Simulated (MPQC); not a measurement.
# One shape, several levels: HN2 (SMILES [N]=N)

We compute a comparison of 4 runs (ROXalpha/6-311++G**, ROSVWN5/aug-pcseg-1, ROPBE0-1/3/def2-TZVPP, OPT1/TZ (Dunning)) of HN2. 

The calculation is run with MPQC 2.3.1.

### 1 The molecule

HN2: 3 atoms, total charge 0, spin state doublet. As SMILES, `[N]=N`. The coordinates come from a GFN2-xTB relaxation.

Bond lengths: N1–N2 1.164 Å, N2–H3 1.037 Å. Angles: N1–N2–H3 124.8°.

### 2 The energy at ROXalpha/6-311++G(d,p) (run 1)

Input file input.in:

```
molecule<Molecule>: (
    symmetry = c1
    unit = angstrom
    { atoms geometry } = {
        N  [ 0.715210 -0.640440 0.325220 ]
        N  [ -0.243160 -0.185380 -0.152740 ]
        H  [ -0.472040 0.825820 -0.172480 ]
    }
)
basis<GaussianBasisSet>: (
    name = "6-311++G**"
    molecule = $:molecule
)
mpqc: (
    checkpoint = no
    savestate = no
    restart = no
    do_energy = yes
    do_gradient = no
    optimize = no
    mole<HSOSKS>: (
        molecule = $:molecule
        basis = $:basis
        total_charge = 0
        multiplicity = 2
        memory = 1000000000
        print_evals = yes
        print_npa = yes
        maxiter = 60
        value_accuracy = 1e-05
        functional<StdDenFunctional>: ( name = "XALPHA" )
        integrator<RadialAngularIntegrator>: ( grid = medium )
        guess_wavefunction<HSOSHF>: (
            molecule = $:molecule
            total_charge = 0
            multiplicity = 2
            memory = 1000000000
            value_accuracy = 1e-3
            basis<GaussianBasisSet>: (
                name = "STO-2G"
                molecule = $:molecule
            )
        )
    )
)
```

Started as:

```sh
mpqc input.in > input.out
```

The program printed:

```text
MPQC: Massively Parallel Quantum Chemistry
                                   Version 2.3.1

  Using IntegralV3 by default for molecular integrals evaluation

      HSOSSCF::init: total charge = 0

      docc = [ 7 ]
      socc = [ 1 ]

  HSOSSCF::init: total charge = 0

  docc = [ 7 ]
  socc = [ 1 ]

  Molecular formula HN2

[... 29 lines left out ...]
      iter     1 energy = -104.4456825307 delta = 5.65011e-01
[... 6 lines left out ...]
      iter     8 energy = -104.7673298918 delta = 1.05015e-03
[... 21 lines left out ...]
  iter     3 energy = -108.7777600319 delta = 1.98297e-02
  Integrated electron density error = 0.000007651858
[... 1 line left out ...]
  Integrated electron density error = 0.000007159603
[... 1 line left out ...]
  Integrated electron density error = 0.000007144717
[... 1 line left out ...]
  Integrated electron density error = 0.000007128403
[... 1 line left out ...]
  Integrated electron density error = 0.000007141476
[... 1 line left out ...]
  Integrated electron density error = 0.000007144668
[... 13 lines left out ...]
Value of the MolecularEnergy: -108.7890432064
[... 33 lines left out ...]
    SCF Parameters:
      maxiter = 60
      density_reset_frequency = 10
      level_shift = 0.250000

    HSOSSCF Parameters:
      charge = 0
      ndocc = 7
      nsocc = 1
      docc = [ 7 ]
      socc = [ 1 ]

    Functional:
      Standard Density Functional: XALPHA
      Sum of Functionals:
        +0.0000000000000000 Hartree-Fock Exchange
        +1.0000000000000000
          XalphaFunctional: alpha =   0.70000000
    Integrator:
      RadialAngularIntegrator:
        Pruned medium grid employed
                          CPU Wall
mpqc:                    0.95 0.95
  NAO:                   0.00 0.00
  calc:                  0.94 0.94
[... 11 lines of this table left out ...]
  input:                 0.01 0.01
```

Run time: 1 s. Hardware: 1 thread of Arm Neoverse V1, shared host.

### 3 A single-point energy at ROSVWN5/aug-pcseg-1 (run 2)

Input file mol.in:

```
% emacs should use -*- KeyVal -*- mode
molecule<Molecule>: (
   symmetry = c1
   unit = angstrom
   { atoms geometry } = {
      N  [ 0.715210 -0.640440 0.325220 ]
      N  [ -0.243160 -0.185380 -0.152740 ]
      H  [ -0.472040 0.825820 -0.172480 ]
   }
)
basis<GaussianBasisSet>: (
   name = "aug-pcseg-1"
   molecule = $:molecule
   basisdir = "."
   puream = yes
)
mpqc: (
   checkpoint = no
   savestate = no
   restart = no
   do_energy = yes
   do_gradient = no
   optimize = no
   mole<HSOSKS>: (
      molecule = $:molecule
      basis = $:basis
      total_charge = 0
      multiplicity = 2
      memory = 1000000000
      print_evals = yes
      print_npa = yes
      maxiter = 100
      functional<StdDenFunctional>: ( name = "SVWN5" )
      integrator<RadialAngularIntegrator>: ( grid = fine )
      guess_wavefunction<ExtendedHuckelWfn>: (
         molecule = $:molecule
         total_charge = 0
         multiplicity = 2
         basis<GaussianBasisSet>: (
            name = "STO-3G"
            molecule = $:molecule
         )
      )
   )
)
```

The basis set aug-pcseg-1 is read from a file made from the Basis Set Exchange's data (not shown).

Started as:

```sh
mpqc -o mol.out mol.in
```

The program printed:

```text
MPQC: Massively Parallel Quantum Chemistry
                                   Version 2.3.1

  Using IntegralV3 by default for molecular integrals evaluation

  HSOSSCF::init: total charge = 0

  docc = [ 7 ]
  socc = [ 1 ]

  Molecular formula HN2

  The following keywords in "mol.in" were ignored:
    mpqc:mole:guess_wavefunction:multiplicity

[... 35 lines left out ...]
  iter     1 energy = -107.5563519865 delta = 1.22234e-01
[... 6 lines left out ...]
  Integrated electron density error = -0.000006382472
[... 6 lines left out ...]
  iter     8 energy = -109.1269637206 delta = 7.64029e-04
  Integrated electron density error = 0.000007864985
[... 1 line left out ...]
  Integrated electron density error = -0.000000137251
[... 1 line left out ...]
  Integrated electron density error = -0.000000137125
[... 1 line left out ...]
  Integrated electron density error = -0.000000137089
[... 1 line left out ...]
  Integrated electron density error = -0.000000136617
[... 1 line left out ...]
  Integrated electron density error = -0.000000136609
[... 13 lines left out ...]
Value of the MolecularEnergy: -109.1269851452
[... 38 lines left out ...]
    HSOSSCF Parameters:
      charge = 0
      ndocc = 7
      nsocc = 1
      docc = [ 7 ]
      socc = [ 1 ]

    Functional:
      Standard Density Functional: SVWN5
      Sum of Functionals:
        +0.0000000000000000 Hartree-Fock Exchange
        +1.0000000000000000
          Object of type SlaterXFunctional
        +1.0000000000000000
          Object of type VWN5LCFunctional
    Integrator:
      RadialAngularIntegrator:
        Pruned fine grid employed
                        CPU Wall
mpqc:                  3.62 3.62
  NAO:                 0.00 0.00
  calc:                3.61 3.61
[... 6 lines of this table left out ...]
  input:               0.01 0.01
```

Wall time 3.9 s (1 thread of Arm Neoverse V1, shared host).

Run 3 isn't shown in full; the table further down has it.

### 4 A single-point energy at OPT1/TZ (Dunning) (run 4)

Input file job.in:

```
% emacs should use -*- KeyVal -*- mode
molecule<Molecule>: (
    symmetry = c1
    unit = angstrom
    { atoms geometry } = {
        N  [ 0.715210      -0.640440       0.325220 ]
        N  [ -0.243160      -0.185380      -0.152740 ]
        H  [ -0.472040       0.825820      -0.172480 ]
    }
)
basis<GaussianBasisSet>: (
    name = "TZ (Dunning)"
    molecule = $:molecule
)
mpqc: (
    checkpoint = no
    savestate = no
    restart = no
    do_energy = yes
    do_gradient = no
    optimize = no
    mole<MBPT2>: (
        molecule = $:molecule
        basis = $:basis
        memory = 1000000000
        method = opt1
        nfzc = 2
        algorithm = v1
        reference<HSOSHF>: (
            molecule = $:molecule
            basis = $:basis
            total_charge = 0
            multiplicity = 2
            memory = 1000000000
            print_evals = yes
            maxiter = 100
            guess_wavefunction<HSOSHF>: (
                molecule = $:molecule
                total_charge = 0
                multiplicity = 2
                memory = 1000000000
                value_accuracy = 1e-3
                basis<GaussianBasisSet>: (
                    name = "3-21G"
                    molecule = $:molecule
                )
            )
        )
    )
)
```

Started as:

```sh
mpqc job.in > job.out
```

The program printed:

```text
MPQC: Massively Parallel Quantum Chemistry
                                   Version 2.3.1

  Using IntegralV3 by default for molecular integrals evaluation

      HSOSSCF::init: total charge = 0

      docc = [ 7 ]
      socc = [ 1 ]

  HSOSSCF::init: total charge = 0

  docc = [ 7 ]
  socc = [ 1 ]

  Molecular formula HN2

[... 45 lines left out ...]
      iter     3 energy = -108.7619185442 delta = 3.26824e-02
[... 18 lines left out ...]
  iter     3 energy = -109.3866043983 delta = 8.84147e-03
[... 7 lines left out ...]
  iter    11 energy = -109.3869674543 delta = 1.07859e-05
[... 7 lines left out ...]
  iter    19 energy = -109.3869674773 delta = 4.53297e-08
[... 28 lines left out ...]
Value of the MolecularEnergy: -109.6282650766
[... 65 lines left out ...]
                              CPU Wall
mpqc:                        0.77 0.77
  calc:                      0.76 0.76
    4. quart. tr.:           0.00 0.00
      bcast0 socc_sum:       0.00 0.00
    RS loop:                 0.07 0.07
      2. quart. tr.:         0.00 0.00
      3. quart. tr.:         0.00 0.00
      PQ loop:               0.06 0.06
      bzerofast trans_int1:  0.00 0.00
      bzerofast trans_int2:  0.00 0.00
      sum int:               0.00 0.00
    collect:                 0.00 0.00
    compute ecorr:           0.00 0.00
      sum mo_int_do_so_vir:  0.00 0.00
    vector:                  0.69 0.69
      density:               0.00 0.00
[... 8 lines of this table left out ...]
  input:                     0.01 0.01
```

Run time: 0.85 s. Hardware: 1 thread of Arm Neoverse V1, shared host.

### 5 Overview of the runs

| run | level | starting guess | integration grid | SCF iteration cap | energy (Eh) | wall time |
| --- | --- | --- | --- | --- | --- | --- |
| 1 | ROXalpha/6-311++G** | STO-2G | medium | 60 | -108.789043 | 1 s |
| 2 | ROSVWN5/aug-pcseg-1 | huckel STO-3G | fine | 100 | -109.126985 | 3.9 s |
| 3 | ROPBE0-1/3/def2-TZVPP | huckel STO-3G | coarse | 60 | -109.946849 | 11 s |
| 4 | OPT1/TZ (Dunning) | 3-21G | – | 100 | -109.628265 | 0.85 s |

### 6 What came out

| quantity | value |
| --- | --- |
| run 4: total energy | -109.62827 Eh |
| run 4: correlation energy (2 core orbitals frozen) | -241.3 mEh |

**Reading.** Totals of different functionals can't be ranked against each other. All runs together took 16 s, the longest 11 s.
